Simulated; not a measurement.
## Solid iodine

These are LDA (PAW) values and carry that method's errors.

Run with plane-wave cutoff 520 eV, 6×6×2 k mesh (along the axes of the cell as run), scalar-relativistic PAW data made under PBE.

Cell: measured lattice: a = 7.258 Å, b = 4.783 Å, c = 9.824 Å, α = 90.00°, β = 90.00°, γ = 90.00°.

- elastic constant C11 = 9.03 GPa
- elastic constant C12 = 2.54 GPa
- elastic constant C13 = -1.31 GPa
- elastic constant C33 = 24.3 GPa
- elastic constant C44 = 15.5 GPa
- elastic constant C66 = 5.37 GPa
- the crystal is orthorhombic (Cmce), so three more constants are independent: C22 = 7.61 GPa, C23 = 3.84 GPa, C55 = 3.48 GPa
- Voigt–Reuss–Hill bulk modulus = 5.23 GPa
- Voigt–Reuss–Hill shear modulus (Hill average) = 5.96 GPa
- Young modulus = 13.0 GPa
- Poisson ratio = 0.087

Note: the cell isn't this level's own, so it is under a tension of 0.69, 2.58 and 3.00 GPa along a, b and c. That is as large as several of the constants themselves, so they can differ much from those at LDA's own cell, and the small or negative ones (C12, C13) mean little.

Elastic constants are with the ions relaxed.

Spin–orbit coupling is not included.

Static lattice: no zero-point or thermal effects.

Computing time: very roughly 11 core-minutes.
